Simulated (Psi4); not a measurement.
**AlH3S (SMILES [AlH2][SH]) at M06-L/def2-TZVP**

What is the energy change on altering one bond length of AlH3S at M06-L/def2-TZVP? 

The calculation is run with Psi4 1.11.

7 further runs of the same task are left out: 6 that didn't finish, 1 set aside as unsound or not needed.

## Step 1: The structure to begin with

AlH3S: 5 atoms, total charge 0, spin state singlet. SMILES: `[AlH2][SH]`. Geometry: relaxed at PBE0-D4/def2-TZVP.

Bond lengths: Al1–S2 2.181 Å, Al1–H3 1.579 Å, Al1–H4 1.581 Å, S2–H5 1.344 Å. Angles: Al1–S2–H5 93.7°, S2–Al1–H3 116.5°, S2–Al1–H4 118.9°, H3–Al1–H4 124.6°.

## Step 2: The energy at M06-L/def2-TZVP

calc.inp reads:

```
memory 1600 mb

molecule {
  0 1
  Al
  S 1 2.181183
  H 1 1.578613 2 116.54448
  H 1 1.58061 3 124.59871 2 179.99456
  H 2 1.344008 1 93.71841 3 179.9973
  symmetry c1
}

set {
  basis def2-TZVP
  puream true
  e_convergence 1e-09
  d_convergence 1e-08
  scf_type pk
  dft_radial_points 99
  dft_spherical_points 590
}

e, wfn = energy('m06-l', return_wfn=True)
oeprop(wfn, 'DIPOLE', 'LOWDIN_CHARGES', 'MULLIKEN_CHARGES', title='M06-L')
```

Run with:

```sh
$ psi4 -n 1 calc.inp calc.out
```

calc.out:

```text
[...]
  Running in c1 symmetry.
[...]
  Nuclear repulsion =   73.814897903616156
[...]
  Multiplicity = 1
[...]
  Nalpha       = 16
  Nbeta        = 16
[...]
    Number of basis functions: 92
[...]
   @RKS iter   1:  -642.37587841538516   -3.24700e-01   5.27087e-03 DIIS/ADIIS
[...]
   @RKS iter  11:  -642.46222469843838   -6.82121e-12   5.56807e-09 DIIS
[...]
    Orbital Energies [Eh]
    ---------------------
    Doubly Occupied:
       1A    -88.518466     2A    -55.764141     3A     -7.882457
       4A     -5.792823     5A     -5.788034     6A     -5.785793
       7A     -4.106605     8A     -2.618248     9A     -2.610740
      10A     -2.607786    11A     -0.686948    12A     -0.402296
      13A     -0.367149    14A     -0.288452    15A     -0.279892
      16A     -0.251775
[...]
  @RKS Final Energy:  -642.46222469843838
   => Energetics <=
    Nuclear Repulsion Energy =             73.8148979036161563
    One-Electron Energy =               -1036.3420922407003673
    Two-Electron Energy =                 365.5617771764809163
    DFT Exchange-Correlation Energy =     -45.4968075378351386
    Empirical Dispersion Energy =           0.0000000000000000
    VV10 Nonlocal Energy =                  0.0000000000000000
    Total Energy =                       -642.4622246984383764
[...]
 Multipole Moments:
 ------------------------------------------------------------------------------------
     Multipole            Electronic (a.u.)      Nuclear  (a.u.)        Total (a.u.)
 ------------------------------------------------------------------------------------
 L = 1.  Multiply by 2.5417464519 to convert [e a0] to [Debye]
 Dipole X            :          0.0002202           -0.0001693            0.0000510
 Dipole Y            :          0.8830031           -1.1903724           -0.3073693
 Dipole Z            :          1.1199839           -1.3679883           -0.2480044
 Magnitude           :                                                    0.3949456
[...]
  Mulliken Charges: (a.u.)
   Center  Symbol    Alpha    Beta     Spin     Total
       1    AL     6.19727  6.19727  0.00000  0.60545
       2     S     8.18191  8.18191  0.00000 -0.36382
       3     H     0.59745  0.59745  0.00000 -0.19490
       4     H     0.59358  0.59358  0.00000 -0.18716
       5     H     0.42979  0.42979  0.00000  0.14043
   Total alpha = 16.00000, Total beta = 16.00000, Total charge = -0.00000
  Lowdin Charges: (a.u.)
   Center  Symbol    Alpha    Beta     Spin     Total
       1    AL     6.47872  6.47872  0.00000  0.04256
[...]
```

Wall time 20 s (1 thread of Intel Xeon Platinum 8559C (Emerald Rapids), shared host); peak memory 0.88 GiB.

## Step 3: The distorted shape: energy and gradient at M06-L/def2-TZVP

alh3s.dat reads:

```
memory 1600 MB

molecule geom {
  0 1
  Al     1.022579     0.638862    -0.821044
  S      2.767779     0.359962     0.457256
  H     -1.981700    -0.650100     0.351100
  H      1.197579     1.399062    -2.195744
  H      3.598379     0.990862    -0.390344
  symmetry c1
  no_reorient
  no_com
}

set {
  basis                def2-TZVP
  reference            rks
  puream               true
  e_convergence        1e-09
  d_convergence        1e-08
  scf_type             pk
  dft_radial_points    99
  dft_spherical_points 590
}

energy_value, wavefunction = gradient("m06-l", return_wfn=True)
oeprop(wavefunction, "WIBERG_LOWDIN_INDICES", "QUADRUPOLE", "MULLIKEN_CHARGES", title="M06-L")
```

Run with:

```sh
$ psi4 -i alh3s.dat -o alh3s.out -n 1
```

alh3s.out:

```text
[...]
  Running in c1 symmetry.
[...]
  Nuclear repulsion =   70.433047512402766
[...]
  Multiplicity = 1
[...]
  Nalpha       = 16
  Nbeta        = 16
[...]
    Number of basis functions: 92
[...]
   @RKS iter   1:  -642.22147108883621   -2.88073e-01   5.20931e-03 ADIIS/DIIS
[...]
   @RKS iter  15:  -642.31148496683022   -2.31466e-10   7.08840e-09 DIIS
[...]
    Orbital Energies [Eh]
    ---------------------
    Doubly Occupied:
       1A    -88.547351     2A    -55.829507     3A     -7.910857
       4A     -5.821255     5A     -5.816780     6A     -5.813928
       7A     -4.166139     8A     -2.676313     9A     -2.672064
      10A     -2.667905    11A     -0.713679    12A     -0.421293
      13A     -0.389210    14A     -0.308993    15A     -0.275897
      16A     -0.203367
[...]
  @RKS Final Energy:  -642.31148496683022
   => Energetics <=
    Nuclear Repulsion Energy =             70.4330475124027657
    One-Electron Energy =               -1028.4319969090588529
    Two-Electron Energy =                 361.0051030979584539
    DFT Exchange-Correlation Energy =     -45.3176386681325738
    Empirical Dispersion Energy =           0.0000000000000000
    VV10 Nonlocal Energy =                  0.0000000000000000
    Total Energy =                       -642.3114849668302213
[...]
  -Total Gradient:
     Atom            X                  Y                   Z
    ------   -----------------  -----------------  -----------------
       1        0.012668994553     0.006139492605    -0.006280997005
       2        0.002863482251     0.001827525651    -0.002260654612
       3       -0.022034480661    -0.009536572344     0.008754375604
       4        0.004132313283     0.001701171997    -0.001477491592
       5        0.002428624988    -0.000234313442     0.001485697432
[...]
 Multipole Moments:
 ------------------------------------------------------------------------------------
     Multipole            Electronic (a.u.)      Nuclear  (a.u.)        Total (a.u.)
 ------------------------------------------------------------------------------------
 L = 1.  Multiply by 2.5417464519 to convert [e a0] to [Debye]
 Dipole X            :       -112.8623924          114.1248107            1.2624184
 Dipole Y            :        -29.2012594           29.8660292            0.6647697
 Dipole Z            :          9.8409571          -10.5682253           -0.7272682
 Magnitude           :                                                    1.6014175
 L = 2.  Multiply by 1.3450342976 to convert [e a0^2] to [Debye ang]
 Quadrupole XX       :       -573.4369994          551.6329288          -21.8040705
 Quadrupole XY       :       -109.8549985          110.5699552            0.7149567
[...]
  Mulliken Charges: (a.u.)
   Center  Symbol    Alpha    Beta     Spin     Total
       1    AL     6.25658  6.25658  0.00000  0.48685
       2     S     8.14371  8.14371  0.00000 -0.28742
       3     H     0.60743  0.60743  0.00000 -0.21486
       4     H     0.56522  0.56522  0.00000 -0.13045
       5     H     0.42706  0.42706  0.00000  0.14587
   Total alpha = 16.00000, Total beta = 16.00000, Total charge =  0.00000
  Wiberg Bond Indices using Orthogonal Lowdin Orbitals:
[...]
```

Wall time 31 s (1 thread of Intel Xeon Platinum 8559C (Emerald Rapids), shared host); peak memory 0.84 GiB.

## Step 4: Summary of results

At M06-L/def2-TZVP:

```
                                                          quantity          value
                                         first shape: total energy  -642.46222 Eh
                                        first shape: dipole moment         1.00 D
                                          first shape: HOMO energy       -6.85 eV
                                          first shape: LUMO energy       -1.59 eV
                                        first shape: HOMO–LUMO gap        5.27 eV
                                     distorted shape: total energy  -642.31148 Eh
                                    distorted shape: dipole moment         4.07 D
                                      distorted shape: HOMO energy       -5.53 eV
                                      distorted shape: LUMO energy       -4.09 eV
                                    distorted shape: HOMO–LUMO gap        1.45 eV
                         distorted shape: largest force on an atom     1.314 eV/Å
energy change with the Al1–H3 bond stretched from 1.579 to 3.473 Å       4.102 eV
```

**Reading.** One bond (distorted shape) is far stretched, which a spin-restricted single reference describes badly; a broken-symmetry solution may lie lower. With the Al1–H3 bond stretched from 1.579 to 3.473 Å the energy rises by 4.10 eV (95 kcal/mol). The first shape isn't relaxed at this level, so the change isn't measured from a minimum. A restricted reference can't describe the breaking bond well at this length. Mulliken charges (first shape) run from -0.36 on S2 to +0.61 on Al1. Mulliken charges (distorted shape) run from -0.29 on S2 to +0.49 on Al1.
